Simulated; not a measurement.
Reaction (formal exchange of groups at a C–C bond): `CC#CCF` + `C1=CC1` → `FCC1=CC1` + `C#CC`

Gas-phase electronic energies from the program, PBE0-D4/def2-TZVP geometries. CBS: MP2 limit from def2 TZ/QZ plus the TZ coupled-cluster correction, frozen cores. This one scheme is used for every species. Functionals use def2-TZVPP. Each species was taken in one conformer, which may not be the lowest.

```json
{"species": "`CC#CCF`", "r2SCAN-D4 energy (Eh)": "-255.16927"}
{"species": "`C1=CC1`", "r2SCAN-D4 energy (Eh)": "-116.58881"}
{"species": "`FCC1=CC1`", "r2SCAN-D4 energy (Eh)": "-255.13914"}
{"species": "`C#CC`", "r2SCAN-D4 energy (Eh)": "-116.62214"}
```

Problem. Work out ΔE.

Solution. ΔE = (-255.13914) + (-116.62214) − (-255.16927) − (-116.58881) = -0.00320 Eh = -8.4 kJ/mol. CCSD(T)/CBS gives -9.5 kJ/mol.

Largest T1 diagnostic among the species: 0.011.

Leaving LDA and LC-ωPBE aside and taking each functional with its dispersion term where it has one, the values, not all of them listed here, spread over 2.0 kJ/mol, from ωB97M-V to PBE-D4.

Wall-clock times of runs on species here: PBE0-D4/def2-TZVP vibrational analysis (4 runs), 9.5 s to 4.5 min each. They ran on 2 to 4 threads of various AMD EPYC and Arm Neoverse processors (where recorded). Some shared hosts; development build.
